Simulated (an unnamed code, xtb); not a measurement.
Pulling on the C1–H2 bond in CH4 (SMILES C) (multiplicity 1 held, fragments rigid). Energies count from the point at 1.089 Å.
Geometry at that point (charge 0, multiplicity 1):
```xyz
5

C      0.000     0.000     0.000
H     -0.710    -0.273    -0.779
H      0.126     1.082     0.013
H     -0.376    -0.333     0.967
H      0.959    -0.475    -0.200
```

| level | energy at R = 3.485 Å (kcal/mol) | minus FCI/6-31G | cost |
|---|---|---|---|
| GFN2-xTB | 138.68 | 31.54 | - |
| R-HF/6-31G | 200.55 | 93.40 | - |
| U-HF/6-31G | 92.50 | -14.65 | - |
| R-MP2/6-31G | 145.51 | 38.37 | - |
| U-MP2/6-31G | 106.71 | -0.44 | - |
| R-SCS-MP2/6-31G | 136.36 | 29.22 | - |
| U-SCS-MP2/6-31G | 107.64 | 0.49 | - |
| R-CCSD/6-31G | 112.90 | 5.75 | - |
| U-CCSD/6-31G | 107.30 | 0.16 | - |
| R-CCSD(T)/6-31G | 99.74 | -7.41 | - |
| U-CCSD(T)/6-31G | 107.61 | 0.46 | - |
| R-CCSDT/6-31G | 107.10 | -0.05 | - |
| R-CCSDT(Q)/6-31G | 107.20 | 0.06 | - |
| CASSCF(2,2)/6-31G | 103.11 | -4.03 | - |
| SC-NEVPT2 on CASSCF(2,2)/6-31G | 108.07 | 0.93 | ×1 |
| FIC-NEVPT4(SD) on CASSCF(2,2)/6-31G | 106.98 | -0.17 | ×2 |
| FIC-MRCISD on CASSCF(2,2)/6-31G | 106.84 | -0.31 | - |
| FIC-MRCISD+Q on CASSCF(2,2)/6-31G | 106.92 | -0.23 | ×2 |
| FCI/6-31G | 107.15 | 0.00 | - |

 Full CI is exact for the correlated electrons in its own basis alone.

The rows run from 92.50 (U-HF/6-31G) to 200.55 kcal/mol (R-HF/6-31G). At this long bond R-CCSD ends 5.75 kcal/mol above full CI and R-CCSD(T), whose perturbative triples overshoot, 7.41 below it: both are failures of these methods on a closed-shell reference, not the bond's true energy.

R- and RO- levels are restricted; in cc, def2 and unpolarised 6-31G sets they are followed outwards from rest. U- levels take the lowest unrestricted solution at each point, which mixes spins at long bonds. Active spaces are followed from a long bond inwards. Full CI gives the lowest state of the spin. Curves can end on different states.

Correlated levels freeze the cores.

Doubts at one or more of the structures used: a restricted determinant that unrestricted orbitals would lower (R-HF/6-31G, R-MP2/6-31G, R-SCS-MP2/6-31G, R-CCSD/6-31G, R-CCSD(T)/6-31G, R-CCSDT/6-31G, R-CCSDT(Q)/6-31G); a spin-contaminated determinant (U-HF/6-31G, U-MP2/6-31G, U-SCS-MP2/6-31G, U-CCSD/6-31G, U-CCSD(T)/6-31G); other coupled-cluster roots lie near (R-CCSD/6-31G, R-CCSD(T)/6-31G, R-CCSDT/6-31G, R-CCSDT(Q)/6-31G); T1 above 0.05 (R-CCSD/6-31G, R-CCSD(T)/6-31G, R-CCSDT/6-31G, R-CCSDT(Q)/6-31G).

Run with the unnamed code (Gaussian orbitals); xtb for the GFN methods. Each number belongs to the level named beside it. The GFN methods have no spin term and hold the electronic entropy of 300 K.

Costs are rough ratios of core time to SC-NEVPT2 on CASSCF(2,2)/6-31G (about 0.27 s over the structures, on one shared machine); a dash marks a level with no comparable run of its own.

The unnamed code is a quantum-chemistry and plane-wave program.
